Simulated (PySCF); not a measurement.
The scaffold allenyl-X carries different groups X. Gas-phase values, no solvent. One relaxed conformer stands for each flexible species; it need not be the lowest. Strings in code marks are SMILES.

Method: PySCF with ωB97X-D3(BJ)/def2-TZVP // PBE0-D3(BJ)/def2-TZVP. 

```tsv
species	HOMO (eV)	S1 oscillator strength
X = methyl (`C=C=CC`)	-9.61	0.000
X = fluoro (`C=C=CF`)	(withheld)	0.001
X = silyl (`C=C=C[SiH3]`)	-9.93	0.001
X = siloxy	(withheld)	0.000
```

Q: Fill in the missing entries.

A: 
- X = fluoro (`C=C=CF`), HOMO (eV): -9.91
- X = siloxy, HOMO (eV): -9.23
